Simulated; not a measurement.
Input for the program: R-PBE/def2-TZVPP on CH6Si (SMILES C[SiH3]), a point of a torsion scan.

Input:
```yaml
crystal:
  periodic: [false, false, false]
  atoms:
    - {symbol: C, position_ang: [-0.98295888, -0.07789908, 0.01375659]}
    - {symbol: Si, position_ang: [0.90887091, 0.07605167, -0.01885707]}
    - {symbol: H, position_ang: [-1.41708475, 0.51964664, 0.81066562]}
    - {symbol: H, position_ang: [-1.29915437, -1.10666480, 0.15831197]}
    - {symbol: H, position_ang: [-1.41930640, 0.26966682, -0.91905030]}
    - {symbol: H, position_ang: [1.50532642, -0.95414781, 0.83484089]}
    - {symbol: H, position_ang: [1.30964851, 1.40452953, 0.44892090]}
    - {symbol: H, position_ang: [1.39276763, -0.11795060, -1.38839271]}
basis:
  gaussian:
    orbitals: def2-TZVPP
hamiltonian:
  xc: {name: PBE}
scf: {lower_state_search: off}
```

The head of its log:

```
WARN dft: RAYON_NUM_THREADS=1 ignored (pool sized by the plan → 1); use --threads N
Functional definition: PBE
these checks for a lower state are left out or cut short: stability, starts, cluster_reference, orbital_swaps, neighbouring_geometries, increment
integrals: 0.05 GiB planned
822 factors; their error is unknown
mean field: 0.47 GiB planned
mean field evaluation 1: about -8998.8147 eV, gradient 6.0e1 eV
mean field evaluation 2: about -8986.9359 eV, gradient 8.1e1 eV
```

Q: Predict the final total energy.

A: -331.0063 hartree.
